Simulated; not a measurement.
in.yaml

```yaml
crystal:
  periodic: [false, false, false]
  atoms:
    - {symbol: Mo, position_ang: [0.000000, 0.000000, 0.000000]}
    - {symbol: H, position_ang: [0.000000, 0.000000, 1.666200]}
basis:
  gaussian: {orbitals: def2-mTZVP}
total_charge: 1
magnetization: {spin_polarized: false, initial_magnetization: 2}
hamiltonian: {xc: hf}
output: {orbitals: {seedname: orbitals}}
```

```sh
$ dft run in.yaml --threads 1 --pin off --events-out ev --progress --plain --max-ram 2393MiB
```

The program prints:

```
417 factors; integrals over basis functions are off by at most 2.0e-4 eV
mean field evaluation 1: about -1840.7325 eV, gradient 1.5e1 eV
mean field evaluation 2: about -1840.7420 eV, gradient 1.5e1 eV
mean field evaluation 4: about -1841.5311 eV, gradient 2.4e0 eV
mean field evaluation 8: about -1841.2335 eV, gradient 3.4e0 eV
mean field evaluation 16: about -1843.3858 eV, gradient 1.9e-2 eV
mean field evaluation 32: about -1843.7270 eV, gradient 3.7e-2 eV
mean field evaluation 64: about -1843.7199 eV, gradient 7.1e-2 eV
mean field evaluation 96: about -1843.1093 eV, gradient 1.3e0 eV
mean field evaluation 128: about -1839.5728 eV, gradient 1.3e1 eV
mean field evaluation 160: about -1843.3269 eV, gradient 1.5e-1 eV
mean field evaluation 192: about -1842.6766 eV, gradient 3.5e-2 eV
mean field evaluation 224: about -1843.3533 eV, gradient 1.1e-1 eV
mean field evaluation 256: about -1843.0619 eV, gradient 3.6e-1 eV
mean field evaluation 288: about -1842.2818 eV, gradient 1.3e0 eV
mean field evaluation 320: about -1841.6928 eV, gradient 2.2e0 eV
mean field evaluation 352: about -1843.1968 eV, gradient 4.5e0 eV
mean field evaluation 384: about -1843.2222 eV, gradient 3.9e0 eV
mean field -1843.72767511 eV, -67.7557423368 hartree, gradient 1.9e-6 eV, S^2 2.000000; 9 other end points of the search recorded, 0 dependent functions left out
reference -1843.72767511 eV, -67.7557423368 hartree; 8, 6 occupied and 28, 30 virtual orbitals, 417 factors
Total energy: -1843.72767511 eV, -67.7557423368 hartree
```

Ran on 1 thread of Arm Neoverse V2, shared host: 0.78 s wall, 0.07 GiB peak host memory.
